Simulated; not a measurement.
Input:

Input:
```yaml
crystal:
  periodic: [false, false, false]
  atoms:
    - {symbol: Na, position_ang: [-0.70544282, -0.57418967, -0.67598455]}
    - {symbol: Cl, position_ang: [0.68726882, 0.60420049, 0.60890070]}
basis:
  gaussian:
    orbitals: def2-TZVP
hamiltonian:
  xc: b3lyp
  dispersion: d3bj
magnetization: {spin_polarized: true, initial_magnetization: 2}
relax: {f_tol: 0.002, max_steps: 150}
```

### Question
Which total energy does the run end on?

### Answer
-622.46030 Eh (B3LYP-D3(BJ)/def2-TZVP), for NaCl relaxed in the triplet state (⟨S²⟩ = 2.003). This is an excited state; the molecule's ground state is a closed-shell singlet. The basis has 69 functions.
